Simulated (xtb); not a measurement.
xtb input (GFN-FF):

```bash
xtb mol.xyz --gfnff --opt tight --chrg 0 --uhf 0
```
mol.xyz:
```
6

N     -0.01289421     0.71390346    -0.08274131
N      0.01143230    -0.71580235    -0.06455095
H      0.22690319     1.11743039     0.81759820
H     -0.95122073     1.00639896    -0.32213030
H     -0.21034728    -1.09592557     0.85047264
H      0.94489814    -1.01461151    -0.31489471
```

Output:

```
           -------------------------------------------------
          |                Calculation Setup                |
           -------------------------------------------------

          ==================== Thresholds ====================
          CN  :   150.00000
          rep :   500.00000
          disp:  2500.00000
          HB1 :   250.00000
          HB2 :   450.00000

          Pauling EN used:
          Z : 1  EN :  2.20
          Z : 7  EN :  3.04
          electric field strengths (au): 0.000

           -------------------------------------------------
          |           Force Field Initialization            |
           -------------------------------------------------

          distances ...
          ----------------------------------------
          generating topology and atomic info file ...
          pair mat ...
          computing topology distances matrix with Floyd-Warshall algo ...
          making topology EEQ charges ...
          #fragments for EEQ constrain: 1
          ----------------------------------------
          generating topology and atomic info file ...
          pair mat ...
          computing topology distances matrix with Floyd-Warshall algo ...
          making topology EEQ charges ...
          #fragments for EEQ constrain: 1
          rings ...
          # BATM   8
          # H in HB   4

  atom   neighbors  erfCN metchar sp-hybrid imet pi  qest     coordinates
    1  N       3    2.78   0.00         3    0    0  -0.213   -0.024367    1.349082   -0.156358
    2  N       3    2.78   0.00         3    0    0  -0.213    0.021604   -1.352670   -0.121984
    3  H       1    0.98   0.00         0    0    0   0.106    0.428785    2.111637    1.545037
    4  H       1    0.98   0.00         0    0    0   0.106   -1.797547    1.901818   -0.608738
    5  H       1    0.98   0.00         0    0    0   0.106   -0.397499   -2.070999    1.607160
    6  H       1    0.98   0.00         0    0    0   0.106    1.785599   -1.917338   -0.595065

          #atoms :   6
          #bonds :   5
          #angl  :   6
          #tors  :   6
          #nmol  :   1
          #optfrag :   1
           -------------------------------------------------
          |                   G F N - F F                   |
          |          A general generic force-field          |
          |                  Version 1.0.3                  |
           -------------------------------------------------
          Number of HB bonds (bound hydrogen)     24
          Number of HB bonds (unbound hydrogen)   0
          Number of XB bonds                      0

[...]
 total RMSD          :         0.3025514 a0        0.1601 Å
 total power (kW/mol):        -0.7781573 (step)-4048.0323 (real)
------------------------------------------------------------------------

 ANCopt (total)                0 d,  0 h,  0 min,  0.002 sec
 optimizer setup                ...        0 min,  0.000 sec (  6.029%)
 model hessian                  ...        0 min,  0.000 sec (  9.256%)
 ANC generation                 ...        0 min,  0.000 sec (  8.457%)
 coordinate transformation      ...        0 min,  0.000 sec (  1.979%)
 single point calculation       ...        0 min,  0.000 sec ( 22.482%)
 optimization log               ...        0 min,  0.000 sec ( 14.456%)
 hessian update                 ...        0 min,  0.000 sec (  1.216%)
 rational function              ...        0 min,  0.000 sec ( 16.137%)

================
 final structure:
================
6
 xtb: 6.7.1
N           -0.04661879517978        0.69651877805063       -0.13810276341264
N            0.04412947329425       -0.69973282912888       -0.12063354216265
H            0.36608183542809        1.09189911567618        0.70162771302268
H           -1.02851811736073        0.94881703865274       -0.14991160898105
H           -0.35198019494236       -1.07356898176368        0.73675770170902
H            1.02567720876053       -0.95253974148700       -0.14598393017536

 Bond Distances (Angstroems)
 ---------------------------
N1-N2=1.3993         N1-H3=1.0158         N1-H4=1.0139         N2-N1=1.3993         N2-H5=1.0158         N2-H6=1.0139
H3-N1=1.0158         H4-N1=1.0139         H5-N2=1.0158         H6-N2=1.0139
 N  H  Rav=1.0148 sigma=0.0009  Rmin=1.0139  Rmax=1.0158     4
 N  N  Rav=1.3993 sigma=0.0000  Rmin=1.3993  Rmax=1.3993     1

 selected bond angles (degree)
 --------------------
H3-N1-N2=110.59                H4-N1-N2=108.14                H4-N1-H3=107.83                H5-N2-N1=110.64
H6-N2-N1=108.14                H6-N2-H5=107.87

 selected dihedral angles (degree)
 ---------------------------------
H5-N2-N1-H3= 53.58            H5-N2-N1-H4=295.72            H6-N2-N1-H3=295.65            H6-N2-N1-H4=177.79
           -------------------------------------------------
          |                Final Singlepoint                |
           -------------------------------------------------
         :::::::::::::::::::::::::::::::::::::::::::::::::::::
         ::                     SUMMARY                     ::
         :::::::::::::::::::::::::::::::::::::::::::::::::::::
         :: total energy              -0.806236096045 Eh    ::
         :: gradient norm              0.000310215055 Eh/a0 ::
         ::.................................................::
         :: bond energy               -0.824275662785 Eh    ::
         :: angle energy               0.002319954719 Eh    ::
         :: torsion energy             0.000484412479 Eh    ::
         :: repulsion energy           0.044440474539 Eh    ::
         :: electrostat energy        -0.028192859307 Eh    ::
         :: dispersion energy         -0.000998319333 Eh    ::
         :: HB energy                  0.000000000000 Eh    ::
         :: XB energy                  0.000000000000 Eh    ::
         :: bonded atm energy         -0.000014096356 Eh    ::
         :: external energy            0.000000000000 Eh    ::
         :: add. restraining           0.000000000000 Eh    ::
         :: total charge               0.000000000000 e     ::
         :::::::::::::::::::::::::::::::::::::::::::::::::::::

           -------------------------------------------------
          |                Property Printout                |
           -------------------------------------------------

molecular dipole:
                 x           y           z       tot (Debye)
 q only:        0.005       0.006       0.469       1.193
           -------------------------------------------------
          |                Geometry Summary                 |
           -------------------------------------------------

      molecular mass/u    :       32.0451694
   center of mass at/Å    :       -0.0007339      -0.0009454      -0.0771561
  moments of inertia/u·Å² :        0.3535639E+01   0.1948008E+02   0.2028525E+02
rotational constants/cm⁻¹ :        0.4767917E+01   0.8653778E+00   0.8310289E+00

 * 5 selected distances

     #   Z          #   Z                                           value/Å
     1   7 N        2   7 N                                       1.3993067 (max)
     1   7 N        3   1 H                                       1.0157730
     1   7 N        4   1 H                                       1.0138641 (min)
     2   7 N        5   1 H                                       1.0157639
     2   7 N        6   1 H                                       1.0138985

 * 2 distinct bonds (by element types)

   Z      Z             #   av. dist./Å        max./Å        min./Å
   1 H    7 N           4     1.0148249     1.0157730     1.0138641
   7 N    7 N           1     1.3993067     1.3993067     1.3993067

optimized geometry written to: xtbopt.xyz

           -------------------------------------------------
          | TOTAL ENERGY               -0.806236096045 Eh   |
          | GRADIENT NORM               0.000310215055 Eh/α |
           -------------------------------------------------
########################################################################
Note: The following floating-point exceptions are signalling: IEEE_UNDERFLOW_FLAG IEEE_DENORMAL
normal termination of xtb
[WARNING] Runtime exception occurred
-1- gfnff_setup: Could not read topology file.
########################################################################

------------------------------------------------------------------------
------------------------------------------------------------------------
 total:
 SCF:
 ANC optimizer:
```
